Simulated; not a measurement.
How the band gap of ReS2 (P-1, No. 2; cell taken from a computed entry) moves with the method

No measured value is used here.

| level (code) | value (eV) | cell (Å³/atom) |
|---|---|---|
| LDA | ___ | 17.68 |
| PBEsol | 1.12 | 17.90 |
| PBEsol+SOC | 1.03 | 17.90 |
| r²SCAN | ___ | 17.90 |
| r²SCAN+SOC | 1.14 (direct) | 17.90 |
| r²SCAN+rVV10 | 1.31 | 18.46 |

Question: Some entries are withheld; supply them.

Answer: 
- LDA, value (eV): 1.16
- r²SCAN, value (eV): 1.26

Computed values are for a static lattice. Spin–orbit coupling is included only where a level's name says +SOC; with heavier elements it mostly lowers gaps and can invert bands. The crystal itself was run without spin with LDA, PBEsol, r²SCAN, r²SCAN+rVV10; a magnetic state was not tried in these runs. Values are at the PBE-D3(BJ) cell; LDA at the level's own equilibrium cell; r²SCAN+rVV10 at the level's own equilibrium cell. Cutoffs differ between the levels. The program's density-functional and Hartree–Fock values are scalar-relativistic unless marked +SOC, with PAW data made under PBE.
